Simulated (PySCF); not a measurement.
# 1,2-dichloro-2-methylpropane (C4H8Cl2): runs on many settings

Which settings matter for 1,2-dichloro-2-methylpropane (C4H8Cl2) (`CC(C)(Cl)CCl`), and how do bad ones show?

Computed with PySCF 2.14.0, with density-fitted response routines of our own, on a single molecule, in the gas phase or a continuum. Atoms count from 0, in the outputs and in this text.

### Step 1. Starting geometry

14 atoms, charge 0, multiplicity 1; geometry from: GFN2-xTB.

Bonds of the start (Å): C0–C1 1.52, C1–C2 1.52, C1–Cl3 1.81, C1–C4 1.52, C4–Cl5 1.78, C0–H6 1.09, C0–H7 1.09, C0–H8 1.09, C2–H9 1.09, C2–H10 1.09, C2–H11 1.09, C4–H12 1.09, C4–H13 1.09.

### Step 2. J couplings: wB97X-D/def2-TZVP

What the job is given:

```
{"job": {"kind": "j", "xc": "wB97X-D", "basis": "def2-TZVP", "scf": {"guess": "atom"}}, "charge": 0, "multiplicity": 1}
C     -1.172152    -0.843230    -0.244178
C     -0.041848    -0.029906     0.365056
C      1.323345    -0.623535     0.057913
Cl    -0.259139    -0.036863     2.162985
C     -0.124248     1.442225    -0.022937
Cl     0.070035     1.654448    -1.780857
H     -1.124238    -1.873312     0.099048
H     -2.138064    -0.428372     0.034736
H     -1.085503    -0.829432    -1.328212
H      2.108753    -0.055120     0.550796
H      1.495527    -0.599822    -1.015766
H      1.372851    -1.654152     0.399547
H     -1.095144     1.860910     0.242816
H      0.669146     2.015686     0.456885
```

Level: wB97X-D/def2-TZVP indirect spin-spin coupling, non-relativistic, gas phase.

Command:

```bash
OMP_NUM_THREADS=1 python probes_run.py task.json out
```

One launch serves the whole session: the jobs run in the order shown.

Standard output:

```text
final grid: 111304 points
cycle   1  E = -1077.5399936566  dE =  1.800e+00  |g| = 7.729e-01  |ddm| = 2.766e+00
cycle   2  E = -1077.5893139700  dE = -4.932e-02  |g| = 6.195e-01  |ddm| = 1.004e+00
cycle   3  E = -1077.6815039260  dE = -9.219e-02  |g| = 1.018e-01  |ddm| = 5.315e-01
cycle   4  E = -1077.6836956625  dE = -2.192e-03  |g| = 2.955e-02  |ddm| = 1.027e-01
cycle   5  E = -1077.6839098466  dE = -2.142e-04  |g| = 6.963e-03  |ddm| = 3.359e-02
cycle   6  E = -1077.6839225281  dE = -1.268e-05  |g| = 1.421e-03  |ddm| = 1.029e-02
cycle   7  E = -1077.6839232638  dE = -7.356e-07  |g| = 5.185e-04  |ddm| = 3.414e-03
cycle   8  E = -1077.6839233406  dE = -7.683e-08  |g| = 1.681e-04  |ddm| = 1.133e-03
cycle   9  E = -1077.6839233502  dE = -9.591e-09  |g| = 4.770e-05  |ddm| = 3.958e-04
cycle  10  E = -1077.6839233509  dE = -7.426e-10  |g| = 1.411e-05  |ddm| = 1.010e-04
converged SCF energy = -1077.6839233509

Indirect spin-spin couplings (Hz)
  i      j    bonds     total        FC       PSO       DSO        SD
  0 C    1 C    1     33.281    34.050    -1.062     0.293         -
  0 C    2 C    2      2.468     2.646    -0.205     0.027         -
  0 C    4 C    2      1.621     1.763    -0.194     0.052         -
  0 C    6 H    1    115.542   113.559     1.142     0.841         -
  0 C    7 H    1    114.506   112.500     1.144     0.862         -
  0 C    8 H    1    110.907   108.891     1.145     0.871         -
  0 C    9 H    3      7.454     7.558     0.308    -0.411         -
  0 C   10 H    3      1.263     1.231    -0.052     0.084         -
  0 C   11 H    3      2.418     2.398    -0.076     0.096         -
  0 C   12 H    3      2.367     2.307    -0.083     0.143         -
  0 C   13 H    3      5.218     5.323     0.300    -0.405         -
  1 C    2 C    1     33.386    34.154    -1.062     0.293         -
  1 C    4 C    1     35.424    36.019    -0.935     0.339         -
  1 C    6 H    2     -5.129    -5.062    -0.188     0.121         -
  1 C    7 H    2     -5.419    -5.340    -0.205     0.126         -
  1 C    8 H    2     -0.210    -0.375    -0.004     0.169         -
  1 C    9 H    2     -5.419    -5.341    -0.205     0.127         -
  1 C   10 H    2     -0.274    -0.440    -0.004     0.169         -
  1 C   11 H    2     -5.175    -5.107    -0.189     0.121         -
  1 C   12 H    2     -3.680    -3.657    -0.208     0.185         -
  1 C   13 H    2     -3.726    -3.703    -0.209     0.185         -
  2 C    4 C    2      1.615     1.757    -0.194     0.052         -
  2 C    6 H    3      2.399     2.379    -0.075     0.095         -
  2 C    7 H    3      7.459     7.563     0.308    -0.411         -
  2 C    8 H    3      1.266     1.234    -0.052     0.085         -
  2 C    9 H    1    114.387   112.382     1.143     0.862         -
  2 C   10 H    1    110.973   108.957     1.144     0.871         -
  2 C   11 H    1    115.546   113.564     1.141     0.841         -
  2 C   12 H    3      5.231     5.336     0.300    -0.405         -
  2 C   13 H    3      2.370     2.309    -0.083     0.143         -
  4 C    6 H    3      7.941     8.031     0.269    -0.359         -
  4 C    7 H    3      2.719     2.710    -0.181     0.191         -
  4 C    8 H    3      1.269     1.252    -0.105     0.122         -
  4 C    9 H    3      2.710     2.701    -0.181     0.190         -
  4 C   10 H    3      1.264     1.247    -0.106     0.123         -
  4 C   11 H    3      7.928     8.018     0.269    -0.359         -
  4 C   12 H    1    139.066   137.882     0.040     1.145         -
  4 C   13 H    1    138.920   137.735     0.040     1.145         -
  6 H    7 H    2    -11.069   -11.045     2.076    -2.100         -
  6 H    8 H    2    -11.570   -11.533     2.066    -2.103         -
  6 H    9 H    4     -0.221     0.050     1.156    -1.426         -
  6 H   10 H    4     -0.174    -0.189     0.324    -0.309         -
  6 H   11 H    4      0.346    -0.062    -1.247     1.656         -
  6 H   12 H    4     -0.332    -0.093     1.117    -1.355         -
  6 H   13 H    4      1.686     2.060     1.447    -1.821         -
  7 H    8 H    2    -11.406   -11.401     2.003    -2.008         -
  7 H    9 H    4      2.806     3.181     1.469    -1.845         -
  7 H   10 H    4     -0.181     0.087     1.184    -1.452         -
  7 H   11 H    4     -0.211     0.060     1.156    -1.427         -
  7 H   12 H    4      0.360    -0.157    -1.407     1.925         -
  7 H   13 H    4     -0.260     0.015     1.128    -1.403         -
  8 H    9 H    4     -0.177     0.091     1.185    -1.453         -
  8 H   10 H    4      0.557     0.169    -1.188     1.576         -
  8 H   11 H    4     -0.173    -0.190     0.319    -0.302         -
  8 H   12 H    4     -0.171    -0.192     0.281    -0.259         -
  8 H   13 H    4     -0.700    -0.347     1.256    -1.609         -
  9 H   10 H    2    -11.415   -11.410     2.002    -2.007         -
  9 H   11 H    2    -11.074   -11.049     2.077    -2.103         -
  9 H   12 H    4     -0.259     0.015     1.128    -1.402         -
  9 H   13 H    4      0.364    -0.154    -1.408     1.926         -
 10 H   11 H    2    -11.532   -11.495     2.067    -2.104         -
 10 H   12 H    4     -0.707    -0.354     1.256    -1.609         -
 10 H   13 H    4     -0.169    -0.192     0.277    -0.255         -
 11 H   12 H    4      1.689     2.063     1.447    -1.821         -
 11 H   13 H    4     -0.328    -0.089     1.118    -1.357         -
 12 H   13 H    2     -9.486    -9.595     1.649    -1.541         -
```

It took 67 s on 1 thread of Arm Neoverse V1, shared host; peak memory 1.1 GiB.

The basis is not made for couplings: without tight functions at the nuclei these values are rough.

A choice of the couplings up to four bonds, sorted by the number of bonds, with means over like pairs; isotopes 13C, 1H:

```tsv
pair	bonds	J (Hz)	Fermi contact (Hz)
C4–H12	1	139.0	137.8
C0–H6	1	113.6	111.6
C1–C4	1	35.4	36.0
C0–C1	1	33.3	34.1
H6–H7	2	-11.3	-11.3
H12–H13	2	-9.5	-9.6
C1–H12	2	-3.7	-3.7
C1–H6	2	-3.6	-3.6
C0–C2	2	2.5	2.6
C0–C4	2	1.6	1.8
C4–H6	3	4.0	4.0
C0–H12	3	3.8	3.8
C0–H9	3	3.7	3.7
```

Means hide unlike values in this fixed geometry: C1–H6 from -5.4 to -0.2 Hz; C4–H6 from 1.3 to 7.9 Hz; C0–H9 from 1.3 to 7.5 Hz. They hold only if the pairs exchange fast.

The spin-dipole term was not solved, so all couplings lack that part.

The response was solved for the nuclei of C, H alone, so couplings that need other nuclei can be missing.

Quadrupole couplings from the field gradients of the same density:

```tsv
atom	isotope	eQq/h (MHz)	η
Cl5	35Cl	-74.5	0.03
Cl3	35Cl	-71.4	0.03
```

### Step 3. Indirect couplings: B3LYP/def2-SVP in chloroform

Settings changed since step 2:

```diff
@@ -1,2 +1,2 @@
-{"job": {"kind": "j", "xc": "wB97X-D", "basis": "def2-TZVP", "scf": {"guess": "atom"}}, "charge": 0, "multiplicity": 1}
+{"job": {"kind": "j", "xc": "B3LYP", "basis": "def2-SVP", "solvent": "chloroform"}, "charge": 0, "multiplicity": 1}
 C     -1.172152    -0.843230    -0.244178
```

Level: B3LYP/def2-SVP indirect spin-spin coupling, non-relativistic, IEF-PCM chloroform.

Standard output:

```text
coarse grid: 12552 points
cycle   1  E = -1077.1132091759  dE =  4.027e-01  |g| = 4.003e-01  |ddm| = 3.653e+00
cycle   2  E = -1077.1065491809  dE =  6.660e-03  |g| = 4.453e-01  |ddm| = 9.231e-01
cycle   3  E = -1077.1544245036  dE = -4.788e-02  |g| = 5.910e-02  |ddm| = 4.670e-01
cycle   4  E = -1077.1551745646  dE = -7.501e-04  |g| = 2.404e-02  |ddm| = 8.457e-02
cycle   5  E = -1077.1553162024  dE = -1.416e-04  |g| = 6.517e-03  |ddm| = 3.220e-02
cycle   6  E = -1077.1553271068  dE = -1.090e-05  |g| = 6.774e-04  |ddm| = 9.271e-03
cycle   7  E = -1077.1553272065  dE = -9.963e-08  |g| = 2.345e-04  |ddm| = 1.046e-03
final grid: 111304 points
cycle   8  E = -1077.2792143823  dE = -3.473e-05  |g| = 5.737e-03  |ddm| = 3.176e-02
cycle   9  E = -1077.2792065118  dE =  7.871e-06  |g| = 7.908e-03  |ddm| = 1.380e-02
cycle  10  E = -1077.2792228644  dE = -1.635e-05  |g| = 7.692e-04  |ddm| = 8.805e-03
cycle  11  E = -1077.2792230069  dE = -1.425e-07  |g| = 1.499e-04  |ddm| = 9.017e-04
cycle  12  E = -1077.2792230121  dE = -5.164e-09  |g| = 3.339e-05  |ddm| = 1.671e-04
cycle  13  E = -1077.2792230124  dE = -2.619e-10  |g| = 9.566e-06  |ddm| = 4.548e-05
converged SCF energy = -1077.2792230124

Indirect spin-spin couplings (Hz)
  i      j    bonds     total        FC       PSO       DSO        SD
  0 C    1 C    1     91.217    91.871    -0.949     0.295         -
  0 C    2 C    2      1.464     1.580    -0.145     0.029         -
  0 C    4 C    2     -0.053     0.028    -0.134     0.053         -
  0 C    6 H    1    175.744   174.174     0.720     0.850         -
  0 C    7 H    1    173.087   171.487     0.730     0.870         -
  0 C    8 H    1    166.881   165.281     0.719     0.881         -
  0 C    9 H    3      8.365     8.480     0.294    -0.408         -
  0 C   10 H    3      1.240     1.145     0.009     0.086         -
  0 C   11 H    3      2.573     2.490    -0.015     0.098         -
  0 C   12 H    3      2.482     2.341    -0.004     0.144         -
  0 C   13 H    3      5.979     6.095     0.286    -0.403         -
  1 C    2 C    1     91.176    91.830    -0.949     0.295         -
  1 C    4 C    1     92.767    93.258    -0.830     0.339         -
  1 C    6 H    2     -7.366    -7.396    -0.090     0.120         -
  1 C    7 H    2     -7.595    -7.605    -0.116     0.125         -
  1 C    8 H    2     -2.086    -2.379     0.128     0.166         -
  1 C    9 H    2     -7.606    -7.616    -0.116     0.126         -
  1 C   10 H    2     -2.089    -2.383     0.128     0.166         -
  1 C   11 H    2     -7.362    -7.391    -0.090     0.120         -
  1 C   12 H    2     -5.739    -5.827    -0.096     0.184         -
  1 C   13 H    2     -5.747    -5.834    -0.097     0.184         -
  2 C    4 C    2     -0.051     0.030    -0.134     0.053         -
  2 C    6 H    3      2.564     2.481    -0.014     0.097         -
  2 C    7 H    3      8.365     8.480     0.294    -0.409         -
  2 C    8 H    3      1.246     1.151     0.008     0.087         -
  2 C    9 H    1    173.083   171.484     0.729     0.870         -
  2 C   10 H    1    166.903   165.303     0.718     0.882         -
  2 C   11 H    1    175.841   174.271     0.719     0.850         -
  2 C   12 H    3      5.974     6.090     0.287    -0.403         -
  2 C   13 H    3      2.479     2.338    -0.004     0.145         -
  4 C    6 H    3      8.978     9.064     0.272    -0.358         -
  4 C    7 H    3      2.765     2.671    -0.096     0.190         -
  4 C    8 H    3      1.221     1.133    -0.036     0.125         -
  4 C    9 H    3      2.754     2.660    -0.096     0.190         -
  4 C   10 H    3      1.231     1.142    -0.037     0.126         -
  4 C   11 H    3      8.985     9.070     0.272    -0.358         -
  4 C   12 H    1    200.731   199.762    -0.170     1.139         -
  4 C   13 H    1    200.744   199.775    -0.170     1.139         -
  6 H    7 H    2    -11.241   -11.079     1.927    -2.088         -
  6 H    8 H    2    -11.812   -11.637     1.911    -2.086         -
  6 H    9 H    4     -0.328     0.039     1.057    -1.424         -
  6 H   11 H    4      0.554    -0.110    -0.988     1.653         -
  6 H   12 H    4     -0.413    -0.105     1.046    -1.354         -
  6 H   13 H    4      1.213     1.763     1.269    -1.819         -
  7 H    8 H    2    -11.629   -11.512     1.876    -1.993         -
  7 H    9 H    4      2.280     2.832     1.290    -1.842         -
  7 H   10 H    4     -0.251     0.109     1.090    -1.450         -
  7 H   11 H    4     -0.326     0.041     1.058    -1.425         -
  7 H   12 H    4      0.700    -0.180    -1.040     1.921         -
  7 H   13 H    4     -0.405    -0.024     1.021    -1.402         -
  8 H    9 H    4     -0.247     0.114     1.090    -1.451         -
  8 H   10 H    4      0.760     0.110    -0.923     1.573         -
  8 H   13 H    4     -0.820    -0.299     1.087    -1.608         -
  9 H   10 H    2    -11.631   -11.514     1.875    -1.992         -
  9 H   11 H    2    -11.227   -11.064     1.928    -2.091         -
  9 H   12 H    4     -0.406    -0.025     1.021    -1.402         -
  9 H   13 H    4      0.697    -0.184    -1.041     1.922         -
 10 H   11 H    2    -11.796   -11.621     1.912    -2.087         -
 10 H   12 H    4     -0.819    -0.297     1.087    -1.608         -
 11 H   12 H    4      1.216     1.765     1.269    -1.819         -
 11 H   13 H    4     -0.415    -0.106     1.046    -1.355         -
 12 H   13 H    2     -9.925   -10.082     1.698    -1.540         -
```

It took 18 s on 1 thread of Arm Neoverse V1, shared host; peak memory 0.81 GiB.

The basis is not made for couplings: without tight functions at the nuclei these values are rough.

This run: J(C4,H12) 200.7 Hz, J(C0,H6) 171.9 Hz, J(C1,C4) 92.8 Hz (means over like pairs).

[end of part 1 of 2]
